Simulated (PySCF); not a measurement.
**C4H10S: core ionisation energies**

Compound: 2-butanethiol, C4H10S.
SMILES with atom numbers: `[CH3:1][CH2:2][C@H:3]([CH3:4])[SH:5]`

Computed with delta-SCF UKS SCAN, pcX-2 on the ionised atom, pcseg-1 elsewhere, spin-free X2C (PySCF). Each binding energy is the total energy of the core-ionised species, with the hole localised on one atom, minus that of the ground state; both are solved self-consistently, so orbital relaxation is included.

**Question.** List the computed XPS lines with their assignment.

**Answer.** 
| atom(s) | environment | level | binding energy (eV) | above the level's lowest (eV) | count |
| --- | --- | --- | --- | --- | --- |
| C1 | methyl carbon | C 1s | 290.59 | 0.00 | 1 |
| C2 | chain CH2 carbon | C 1s | 290.62 | +0.03 | 1 |
| C4 | methyl carbon | C 1s | 290.65 | +0.06 | 1 |
| C3 | sp3 carbon bound to sulfur | C 1s | 291.25 | +0.66 | 1 |
| S5 | thiol sulfur | S 1s | 2476.84 | 0.00 | 1 |

Lowest listed C 1s: C1, bonded to C and 3 H. Highest, 0.66 eV above it: C3, bonded to S, 2 C and H. The widest gap between neighbouring values is 0.60 eV, between 290.65 and 291.25 eV. The values 290.59, 290.62 and 290.65 eV lie too close for their order to be trusted.

**Question.** Give the binding energy of C 1s of C2 in hartree and in kJ/mol.

**Answer.** 290.62 eV = 10.6801 Eh = 28041 kJ/mol.

**Question.** Which effective nuclear charge Zeff reproduces each element's mean 1s value in the hydrogen-like formula E = 13.606 eV × Zeff²?

**Answer.** C (Z = 6): mean 290.8 eV, Zeff = 4.62, Z − Zeff = 1.38; S (Z = 16): mean 2476.8 eV, Zeff = 13.49, Z − Zeff = 2.51. Means run over the listed sites, weighted by atom count.

Not every level is listed. One conformer (not necessarily the lowest) at the GFN2-xTB geometry, without solvent, vibrations or thermal averaging.

The run took 54 s wall on one thread, Arm Neoverse V2 (aarch64), shared host, and the process peaked at 0.63 GiB of memory.

Shape of the structure used: `[CH3:1][CH2:2][C@H:3]([CH3:4])[SH:5]`: C1–C2–C3–C4 -66°, H–S5–C3–C2 65°.
